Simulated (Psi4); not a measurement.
**C2H2FN (SMILES N#CCF) at B3LYP/6-31G(d) (spherical functions, sweep point 5)**

Aim: the vertical electron affinity of C2H2FN at B3LYP/6-31G* (spherical functions, sweep point 5), from 2 runs. 

The calculation is run with Psi4 1.11.

4 further runs of the same task are left out: 4 set aside as unsound or not needed.

**1. The system as given**

C2H2FN has 6 atoms, charge 0, and is taken as a singlet. As SMILES, `N#CCF`. The coordinates come from a PBE0-D4/def2-TZVP relaxation.

Bond lengths: N1–C2 1.148 Å, C2–C3 1.461 Å, C3–F4 1.369 Å, C3–H5 1.094 Å, C3–H6 1.094 Å. Angles: N1–C2–C3 178.6°, C2–C3–F4 110.8°, C2–C3–H5 109.3°, C2–C3–H6 109.3°, F4–C3–H5 109.1°, F4–C3–H6 109.1°, H5–C3–H6 109.3°.

**2. The energy at B3LYP/6-31G(d) (spherical functions, sweep point 5)**

Input file input.in:

```
memory 1.6 GB

molecule {
  N     -1.529900    -1.437900     0.378100
  C     -0.705300    -0.665400     0.173900
  C      0.326600     0.340600    -0.065100
  F      1.299700    -0.150000    -0.893200
  H      0.778700     0.627700     0.888400
  H     -0.127700     1.220900    -0.528300
  symmetry c1
}

set globals {
  basis                6-31G*
  reference            rks
  puream               true
  scf_type             pk
  dft_radial_points    75
  dft_spherical_points 302
}

energy("b3lyp")
print_variables()
```

Command:

```
$ psi4 -n 1 input.in input.out
```

input.out:

```text
[...]
  Running in c1 symmetry.
[...]
  Nuclear repulsion =  100.217958129320351
[...]
  Multiplicity = 1
[...]
  Nalpha       = 15
  Nbeta        = 15
[...]
    Number of basis functions: 60
[...]
   @RKS iter   1:  -231.80674634738250   -4.19257e-01   9.47194e-03 DIIS/ADIIS
[...]
   @RKS iter   9:  -231.96177680055021   -2.61448e-08   5.61591e-07 DIIS
[...]
    Orbital Energies [Eh]
    ---------------------
    Doubly Occupied:
       1A    -24.706735     2A    -14.354893     3A    -10.316607
       4A    -10.239416     5A     -1.225572     6A     -0.926824
       7A     -0.777920     8A     -0.569556     9A     -0.535446
      10A     -0.533365    11A     -0.405013    12A     -0.391274
      13A     -0.371360    14A     -0.358422    15A     -0.342784
[...]
  @RKS Final Energy:  -231.96177680055021
   => Energetics <=
    Nuclear Repulsion Energy =            100.2179581293203512
    One-Electron Energy =                -515.4405423431689997
    Two-Electron Energy =                 206.6563425961137170
    DFT Exchange-Correlation Energy =     -23.3955351828152516
    Empirical Dispersion Energy =           0.0000000000000000
    VV10 Nonlocal Energy =                  0.0000000000000000
    Total Energy =                       -231.9617768005502114
[...]
 Multipole Moments:
 ------------------------------------------------------------------------------------
     Multipole            Electronic (a.u.)      Nuclear  (a.u.)        Total (a.u.)
 ------------------------------------------------------------------------------------
 L = 1.  Multiply by 2.5417464519 to convert [e a0] to [Debye]
 Dipole X            :          1.0818360           -0.6015948            0.4802412
 Dipole Y            :         -1.1685826            2.2723839            1.1038013
 Dipole Z            :         -1.1816424            1.3365454            0.1549030
 Magnitude           :                                                    1.2136737
[...]
```

Wall time 3.3 s (1 thread of Intel Xeon 6975P-C (Granite Rapids), shared host); peak memory 0.43 GiB.

**3. The doublet anion, same level**

Input file c2h2fn.dat:

```
memory 1600 mb

molecule molecule1 {
  -1 2
  N     -1.529900    -1.437900     0.378100
  C     -0.705300    -0.665400     0.173900
  C      0.326600     0.340600    -0.065100
  F      1.299700    -0.150000    -0.893200
  H      0.778700     0.627700     0.888400
  H     -0.127700     1.220900    -0.528300
  symmetry c1
}

set {
  basis 6-31G*
  reference uks
  puream true
  scf_type pk
  dft_radial_points 75
  dft_spherical_points 302
  maxiter 150
}

energy("b3lyp")
```

Command:

```
$ psi4 c2h2fn.dat c2h2fn.out -n 1
```

c2h2fn.out:

```text
[...]
  Running in c1 symmetry.
[...]
  Nuclear repulsion =  100.217958129320351
[...]
  Multiplicity = 2
[...]
  Nalpha       = 16
  Nbeta        = 15
[...]
    Number of basis functions: 60
[...]
   @UKS iter   1:  -231.54656137093318   -1.59072e-01   1.28801e-02 ADIIS/DIIS
[...]
   @UKS iter  12:  -231.86909170136502   -1.23174e-08   3.31233e-07 DIIS
[...]
   @S^2 Observed:                7.522845943E-01
[...]
    Orbital Energies [Eh]
    ---------------------
    Alpha Occupied:
       1A    -24.433719     2A    -14.031490     3A    -10.041191
       4A     -9.923951     5A     -0.965454     6A     -0.627374
       7A     -0.502677     8A     -0.297539     9A     -0.280032
      10A     -0.274635    11A     -0.141410    12A     -0.130574
      13A     -0.091569    14A     -0.083553    15A     -0.060912
      16A      0.193856
    Alpha Virtual:
      17A      0.292907    18A      0.307322    19A      0.387769
      20A      0.428191    21A      0.446524    22A      0.529455
      23A      0.740050    24A      0.795574    25A      0.811820
[...]
  @UKS Final Energy:  -231.86909170136502
   => Energetics <=
    Nuclear Repulsion Energy =            100.2179581293203512
    One-Electron Energy =                -523.7352869455296513
    Two-Electron Energy =                 215.3341642260846811
    DFT Exchange-Correlation Energy =     -23.6859271112403640
    Empirical Dispersion Energy =           0.0000000000000000
    VV10 Nonlocal Energy =                  0.0000000000000000
    Total Energy =                       -231.8690917013650221
[...]
 Multipole Moments:
 ------------------------------------------------------------------------------------
     Multipole            Electronic (a.u.)      Nuclear  (a.u.)        Total (a.u.)
 ------------------------------------------------------------------------------------
 L = 1.  Multiply by 2.5417464519 to convert [e a0] to [Debye]
 Dipole X            :          1.7504812           -0.6015948            1.1488864
 Dipole Y            :         -1.2419511            2.2723839            1.0304328
 Dipole Z            :         -1.6402282            1.3365454           -0.3036829
 Magnitude           :                                                    1.5728811
[...]
```

Run time: 5.1 s. Hardware: 1 thread of Intel Xeon 6975P-C (Granite Rapids), shared host; peak memory 0.43 GiB.

**4. What came out**

Level: B3LYP/6-31G* (spherical functions, sweep point 5).

| quantity | value |
| --- | --- |
| singlet C2H2FN: total energy | -231.96178 Eh |
| singlet C2H2FN: dipole moment | 3.08 D |
| singlet C2H2FN: HOMO energy | -9.33 eV |
| singlet C2H2FN: LUMO energy | -0.26 eV |
| singlet C2H2FN: HOMO–LUMO gap | 9.06 eV |
| doublet anion: total energy | -231.86909 Eh |
| doublet anion: HOMO energy (highest over α and β) | 5.28 eV |
| doublet anion: LUMO energy (lowest over α and β) | 7.78 eV |
| doublet anion: ⟨S²⟩ | 0.752 |
| vertical electron affinity (to the doublet anion) | -2.522 eV |

What this shows: The anion lies 2.52 eV (243 kJ/mol) above the neutral: the electron isn't bound at this level, and such a value depends on the basis. Without diffuse functions anions come out too high. The HOMO (doublet anion) lies at positive energy, 5.28 eV; only total energies tell whether the electron is bound.
